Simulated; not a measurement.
A calculation on GeTe (R3m, No. 160, 2 atoms in the cell) returned lattice constant a 4.227 Å, lattice parameter c 10.921 Å, cohesive energy 3.16 eV/atom.

### Question
Which level of theory produced these numbers?
A) HSE06
B) r²SCAN+rVV10
C) PBE
D) PBEsol

### Answer
C, PBE

The others give: r²SCAN+rVV10 4.172 Å, 10.808 Å, 3.33 eV/atom; HSE06 4.179 Å, 10.948 Å, 3.02 eV/atom; PBEsol 4.162 Å, 10.465 Å, 3.58 eV/atom.

Unless a cell is named, each level is at its own relaxed cell (HSE06 27.59, PBE 28.16, PBEsol 26.17, r²SCAN+rVV10 27.15 Å³/atom).

Caveats: the relaxation could not lower the start's symmetry, so the cell can be a saddle point above a distorted one (r²SCAN+rVV10, HSE06, PBEsol, PBE). The program's density-functional and Hartree–Fock values are scalar-relativistic unless marked +SOC, with PAW data made under PBE.
